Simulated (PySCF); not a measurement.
Molecule: `c1cnncn1`, C₃H₃N₃.

Mapped SMILES: `[cH:1]1[cH:2][n:3][n:4][cH:5][n:6]1`. Each H is labelled by its parent atom.

Geometry PBE0-D3(BJ)/def2-SVP throughout; GIAO in PySCF, gas phase, one conformer, non-relativistic; equivalent atoms averaged; basis pcSseg-2.

Task: How do the absolute shieldings σ depend on the functional? (ppm; last column core-seconds on shared hosts with different chips, so compare them loosely)

Result: 
```
functional                    kind    C5    C1    C2      N3      N4     N6  H(C5)  H(C2)  H(C1)  core-s
        HF            Hartree–Fock  21.3  30.7  31.5  -274.2  -185.2  -79.6  21.84  22.12  22.97      13
       LDA                     LDA   8.7  22.1  13.7  -255.6  -209.2  -72.9  20.65  21.10  22.37      31
       PBE                     GGA  12.8  25.8  19.1  -235.8  -191.3  -66.7  21.21  21.72  22.82      38
      BLYP                     GGA   8.1  21.2  14.9  -242.6  -197.8  -74.6  21.50  22.04  23.07      38
      BP86                     GGA  13.3  26.2  19.8  -233.6  -189.3  -66.2  21.29  21.81  22.89      36
      OPBE                     GGA  22.8  35.4  29.4  -210.1  -167.6  -49.3  21.22  21.73  22.79      36
       KT2                     GGA  25.4  37.3  33.0  -194.2  -153.3  -49.2  21.62  22.18  22.98      37
       KT3                     GGA  25.0  37.0  32.8  -193.6  -152.7  -48.1  21.75  22.33  23.13      36
     B97-D                     GGA  16.9  29.7  24.0  -220.9  -177.0  -58.9  21.56  22.09  23.10      38
     B3LYP           global hybrid  10.0  22.5  17.4  -247.9  -197.4  -79.1  21.50  21.97  22.97      25
      PBE0           global hybrid  15.0  27.4  22.3  -241.6  -190.0  -72.4  21.28  21.70  22.74      25
  mPW1PW91           global hybrid  14.3  26.6  21.7  -242.6  -190.8  -74.1  21.34  21.77  22.80      44
      WP04           global hybrid   2.6  15.7  11.5  -249.6  -201.2  -85.6  21.83  22.38  23.31      24
     B97-2           global hybrid  17.6  29.7  25.1  -230.1  -180.0  -66.1  21.47  21.92  22.92      23
 BHandHLYP           global hybrid  13.3  24.7  21.7  -256.7  -194.8  -83.0  21.58  21.97  22.89      22
 CAM-B3LYP  range-separated hybrid  10.3  21.8  17.7  -250.2  -194.5  -81.4  21.45  21.86  22.81      31
   wB97X-D  range-separated hybrid  13.9  25.6  21.2  -243.9  -189.4  -75.9  21.41  21.81  22.81      31
   LC-wPBE  range-separated hybrid  13.2  23.7  20.3  -244.7  -185.3  -75.2  21.36  21.69  22.68      44
```

Task: Which nucleus moves most, in ppm?

Result: N3 (pyridine-type ring nitrogen): from -274.2 ppm with HF to -193.6 ppm with KT3. The smallest spread is 0.94 ppm, at H(C1). Proton shifts span only some 12 ppm, so a few tenths of a ppm matter as much there as several ppm in carbon.

Hardware used for the timed runs behind this: one thread of Arm Neoverse N1 or Arm Neoverse V1 (where recorded). Some machines were shared with other jobs.
